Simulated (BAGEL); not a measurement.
# C2H5B− (SMILES [BH2-]C=C) at UHF/6-31G(d) (density fitting with qzvpp-jkfit, spherical functions)

Aim: the energy change on altering one bond length of C2H5B− at UHF/6-31G* (density fitting with qzvpp-jkfit, spherical functions), from 2 runs. 

The calculation is run with BAGEL 1.2.2.

4 further runs of the same task are left out: 3 that didn't finish, 1 set aside as unsound or not needed.

### Step 1. The molecule

C2H5B−: 8 atoms, total charge -1, spin state doublet. SMILES: `[BH2-]C=C`. Geometry: relaxed at GFN2-xTB.

Bond lengths: B1–C2 1.488 Å, C2–C3 1.392 Å, B1–H4 1.207 Å, B1–H5 1.213 Å, C2–H6 1.102 Å, C3–H7 1.088 Å, C3–H8 1.083 Å. Angles: B1–C2–C3 128.9°, B1–C2–H6 118.3°, C3–C2–H6 112.7°, C2–B1–H4 123.0°, C2–B1–H5 121.0°, C2–C3–H7 123.1°, C2–C3–H8 121.5°, H4–B1–H5 116.0°, H7–C3–H8 115.4°.

### Step 2. A single-point energy at UHF/6-31G(d) (density fitting with qzvpp-jkfit, spherical functions)

Input file calc.json:

```json
{ "bagel": [

{
  "title": "molecule",
  "basis": "6-31gs.json",
  "df_basis": "qzvpp-jkfit",
  "angstrom": true,
  "geometry": [
    { "atom": "B", "xyz": [      -0.810130,       0.809440,      -0.644060 ] },
    { "atom": "C", "xyz": [       0.290240,       0.287490,       0.210610 ] },
    { "atom": "C", "xyz": [       0.619240,      -1.032740,       0.503540 ] },
    { "atom": "H", "xyz": [      -1.593090,       0.092380,      -1.217680 ] },
    { "atom": "H", "xyz": [      -0.968170,       2.001440,      -0.801120 ] },
    { "atom": "H", "xyz": [       0.963120,       1.012180,       0.697910 ] },
    { "atom": "H", "xyz": [       1.449170,      -1.309590,       1.150630 ] },
    { "atom": "H", "xyz": [       0.049630,      -1.860600,       0.100170 ] }
  ]
},

{
  "title": "uhf",
  "charge": -1,
  "nopen": 1
},

{
  "title": "print",
  "file": "orbitals.molden",
  "orbitals": true
}

]}
```

The basis set 6-31G* is read from a file made from the Basis Set Exchange's data (not shown).

On the command line:

```bash
$ BAGEL_NUM_THREADS=1 BAGEL calc.json > calc.out
```

The log of the run:

```text
* using 1 threads per process

  ===============================================================
  ===============================================================

  *** Geometry ***

  { "atom" : "B", "xyz" : [     -1.530924,      1.529620,     -1.217097 ] },
  { "atom" : "C", "xyz" : [      0.548474,      0.543277,      0.397995 ] },
  { "atom" : "C", "xyz" : [      1.170194,     -1.951596,      0.951553 ] },
  { "atom" : "H", "xyz" : [     -3.010504,      0.174573,     -2.301082 ] },
  { "atom" : "H", "xyz" : [     -1.829576,      3.782173,     -1.513897 ] },
  { "atom" : "H", "xyz" : [      1.820033,      1.912743,      1.318859 ] },
  { "atom" : "H", "xyz" : [      2.738534,     -2.474766,      2.174376 ] },
  { "atom" : "H", "xyz" : [      0.093787,     -3.516024,      0.189294 ] },

  Number of auxiliary basis functions:      315

  Since a DF basis is specified, we compute 2- and 3-index integrals:
    o Being stored without compression. Storage requirement is 0.007 GB

  Number of basis functions:       52
  Number of electrons      :       22

    * METHOD: MOLECULE                             0.05

  *** Open-shell HF ***

  === Nuclear Repulsion ===
    57.3119937194

      * DIIS with orbital gradients will be used.

  === UHF iteration (6-31gs.json) ===
      0       -103.10616579          0.04709076           0.01
      1       -103.22247357          0.01955669           0.01
      2       -103.24124292          0.00952891           0.01
      3       -103.24669953          0.00134710           0.01
      4       -103.24804100          0.00062646           0.01
      5       -103.24862839          0.00050336           0.01
      6       -103.24951741          0.00026036           0.01
      7       -103.24959852          0.00009924           0.01
      8       -103.24960313          0.00005497           0.01
      9       -103.24960548          0.00002019           0.01
     10       -103.24960565          0.00000851           0.01
     11       -103.24960576          0.00000615           0.01
     12       -103.24960578          0.00000343           0.01
     13       -103.24960583          0.00000132           0.01
     14       -103.24960584          0.00000061           0.01
     15       -103.24960584          0.00000020           0.01
     16       -103.24960584          0.00000006           0.01
     17       -103.24960584          0.00000002           0.01
     18       -103.24960584          0.00000001           0.01
    * SCF iteration converged.

    * S^2 (UHF) is 0.8739

    * Permanent dipole moment:
           (   -0.947792,     0.813068,    -0.750566) a.u.

    * METHOD: UHF                                  0.24

    * METHOD: PRINT                                0.00

  ===============================================================
```

Run time: 0.46 s. Hardware: 1 thread of AMD EPYC 9R45 (Zen 5), shared host.

### Step 3. The distorted shape

Input file job.json:

```json
{ "bagel" : [

{
  "title" : "molecule",
  "basis" : "6-31gs.json",
  "df_basis" : "qzvpp-jkfit",
  "angstrom" : true,
  "geometry" : [
    { "atom" : "B", "xyz" : [   -0.934606,    0.850963,   -0.741113 ] },
    { "atom" : "C", "xyz" : [    0.165764,    0.329013,    0.113557 ] },
    { "atom" : "C", "xyz" : [    0.494764,   -0.991217,    0.406487 ] },
    { "atom" : "H", "xyz" : [   -1.717566,    0.133903,   -1.314733 ] },
    { "atom" : "H", "xyz" : [   -1.092646,    2.042963,   -0.898173 ] },
    { "atom" : "H", "xyz" : [    0.838644,    1.053703,    0.600857 ] },
    { "atom" : "H", "xyz" : [    1.449170,   -1.309590,    1.150630 ] },
    { "atom" : "H", "xyz" : [   -0.074846,   -1.819077,    0.003117 ] }
  ]
},
{
  "title" : "uhf",
  "charge" : -1,
  "nopen" : 1
},
{
  "title" : "print",
  "file" : "orbitals.molden",
  "orbitals" : true
}

]}
```

The basis set 6-31G* is read from a file made from the Basis Set Exchange's data (not shown).

On the command line:

```bash
$ BAGEL_NUM_THREADS=1 BAGEL job.json > job.out
```

The log of the run:

```text
* using 1 threads per process

  ===============================================================
  ===============================================================

  *** Geometry ***

  { "atom" : "B", "xyz" : [     -1.766149,      1.608087,     -1.400501 ] },
  { "atom" : "C", "xyz" : [      0.313249,      0.621744,      0.214592 ] },
  { "atom" : "C", "xyz" : [      0.934968,     -1.873129,      0.768149 ] },
  { "atom" : "H", "xyz" : [     -3.245729,      0.253040,     -2.484485 ] },
  { "atom" : "H", "xyz" : [     -2.064802,      3.860641,     -1.697301 ] },
  { "atom" : "H", "xyz" : [      1.584807,      1.991210,      1.135455 ] },
  { "atom" : "H", "xyz" : [      2.738534,     -2.474766,      2.174376 ] },
  { "atom" : "H", "xyz" : [     -0.141438,     -3.437557,      0.005890 ] },

  Number of auxiliary basis functions:      315

  Since a DF basis is specified, we compute 2- and 3-index integrals:
    o Being stored without compression. Storage requirement is 0.007 GB

  Number of basis functions:       52
  Number of electrons      :       22

    * METHOD: MOLECULE                             0.05

  *** Open-shell HF ***

  === Nuclear Repulsion ===
    56.7775695134

      * DIIS with orbital gradients will be used.

  === UHF iteration (6-31gs.json) ===
      0       -103.08870165          0.04768823           0.01
      1       -103.20693876          0.02017137           0.01
      2       -103.22692688          0.01009048           0.01
      3       -103.23288376          0.00134915           0.01
      4       -103.23422016          0.00056636           0.01
      5       -103.23477588          0.00046439           0.01
      6       -103.23559153          0.00027903           0.01
      7       -103.23572015          0.00011078           0.01
      8       -103.23572345          0.00006371           0.01
      9       -103.23572531          0.00001957           0.01
     10       -103.23572544          0.00000948           0.01
     11       -103.23572559          0.00000665           0.01
     12       -103.23572564          0.00000301           0.01
     13       -103.23572568          0.00000054           0.01
     14       -103.23572568          0.00000025           0.01
     15       -103.23572568          0.00000010           0.01
     16       -103.23572568          0.00000004           0.01
     17       -103.23572568          0.00000001           0.01
    * SCF iteration converged.

    * S^2 (UHF) is 0.8779

    * Permanent dipole moment:
           (   -0.858475,     0.760896,    -0.680513) a.u.

    * METHOD: UHF                                  0.25

    * METHOD: PRINT                                0.00

  ===============================================================
```

It took 0.48 s on 1 thread of AMD EPYC 9R45 (Zen 5), shared host.

### Step 4. Outcome

Level: UHF/6-31G* (density fitting with qzvpp-jkfit, spherical functions).

| quantity | value |
| --- | --- |
| first shape: total energy | -103.24961 Eh |
| first shape: ⟨S²⟩ | 0.874 |
| distorted shape: total energy | -103.23573 Eh |
| distorted shape: ⟨S²⟩ | 0.878 |
| energy change with the C3–H7 bond stretched from 1.088 to 1.251 Å | 0.378 eV |

In words: With the C3–H7 bond stretched from 1.088 to 1.251 Å the energy rises by 0.38 eV (36.4 kJ/mol). The first shape isn't relaxed at this level, so the change isn't measured from a minimum. ⟨S²⟩ (first shape) is 0.87 where a pure doublet has 0.75: the reference is spin-contaminated. ⟨S²⟩ (distorted shape) is 0.88 where a pure doublet has 0.75: the reference is spin-contaminated.
